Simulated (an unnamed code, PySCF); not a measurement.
Gas-phase enthalpy of formation at 298 K, by the atomisation route, of C=CCC(C)(C)C (SMILES; C7H14, 4,4-dimethylpent-1-ene). Each molecule is optimised on its own at B3LYP-D3(BJ)/def2-TZVP (unnamed code), one conformer each, not searched for the lowest. Correlated levels leave the core frozen unless marked. Open shells are spin-unrestricted. Spin-orbit coupling is left out. Non-relativistic. Basis-set limits of correlation are two-point, X^-3; Hartree-Fock from the larger set. [CCSD(T)-MP2]/basis is that difference in the basis named. Thermal terms are rigid-rotor harmonic-oscillator values from B3LYP-D3(BJ) frequencies (PySCF) at 298.15 K and 1 atm. 1 Eh = 627.5095 kcal/mol.

```csv
species,count,"E, RI-MP2/CBS(aug-cc-pVTZ,aug-cc-pVQZ)+[CCSD(T)-MP2]/aug-cc-pVTZ (unnamed code) (Eh)","E, PBE/def2-TZVPD (unnamed code) (Eh)",measured ΔHf at 0 K (kcal/mol),H(298) - H(0) of the element (kcal/mol)
C=CCC(C)(C)C,1,-274.79138,-274.85720,-,-
C atom,7,-37.79159,-37.79605,169.98,0.25
H atom,14,-0.49995,-0.49962,51.63,1.01
```

Molecule: zero-point energy 120.80, H(298) - H(0) 6.26 kcal/mol. The route leaves out scalar relativity and anharmonic zero-point terms, the atoms' spin-orbit terms, and in the frozen-core level the core correlation. Atomic data: G2/97 table in ASE.

Measured: -19.5 kcal/mol (CRC Handbook, as tabulated in the package chemicals). This is an older compilation, not checked against later work.

### Question
Work out De, D0 and ΔHf at 0 and 298 K at both levels, and their errors against the measured value.

### Answer

The atoms' values sum to 1912.68 (0 K) and 15.89 (thermal), in kcal/mol.
- RI-MP2/CBS(aug-cc-pVTZ,aug-cc-pVQZ)+[CCSD(T)-MP2]/aug-cc-pVTZ: De = 2040.00; D0 = 2040.00 - 120.80 = 1919.20; ΔHf(0 K) = 1912.68 - 1919.20 = -6.52; ΔHf(298 K) = -6.52 + 6.26 - 15.89 = -16.15; error +3.4.
- PBE/def2-TZVPD: De = 2064.61; D0 = 2064.61 - 120.80 = 1943.81; ΔHf(0 K) = 1912.68 - 1943.81 = -31.13; ΔHf(298 K) = -31.13 + 6.26 - 15.89 = -40.76; error -21.3.
